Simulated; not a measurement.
Band gap (eV) of layered crystals and of trigonal Te, which is built of helical chains, at two levels: PBE (plane waves, PAW), and PBE+SOC (plane waves, PAW).

PBE values are at the measured cell, PBE+SOC values at the measured cell.

```csv
solid,PBE,PBE+SOC,shift (eV)
rhombohedral A7 As,0.00,0.00,0.00
1T (CdI2-type) SnSe2,0.53,0.48,-0.05
litharge SnO,0.06,0.05,-0.01
tetradymite Bi2Te3,0.29,0.07,-0.22
1T (CdI2-type) ZrSe2,0.24,0.11,-0.13
litharge PbO,1.20,1.16,-0.04
trigonal Te,0.16,0.01,-0.15
1T (CdI2-type) MgI2,3.49,3.16,-0.33
1T (CdI2-type) PbI2,2.22,1.43,-0.79
tetradymite Bi2Se3,0.21,0.24,+0.03
```

The shifts run from -0.79 eV to +0.03 eV, with a median of -0.09 eV.

Over all 10 rows PBE+SOC is the larger in 1.

Run without spin polarisation: rhombohedral A7 As, 1T (CdI2-type) SnSe2, litharge SnO, tetradymite Bi2Te3, 1T (CdI2-type) ZrSe2, litharge PbO, trigonal Te, 1T (CdI2-type) MgI2, 1T (CdI2-type) PbI2, tetradymite Bi2Se3.

Spin–orbit coupling is included only where a level's name says +SOC; with heavier elements it mostly lowers gaps and can invert bands. A gap of zero means that the bands touch or overlap. Density-functional gaps are differences of (generalised) Kohn–Sham levels. The program's density-functional and Hartree–Fock values are scalar-relativistic unless marked +SOC, with PAW data made under PBE.
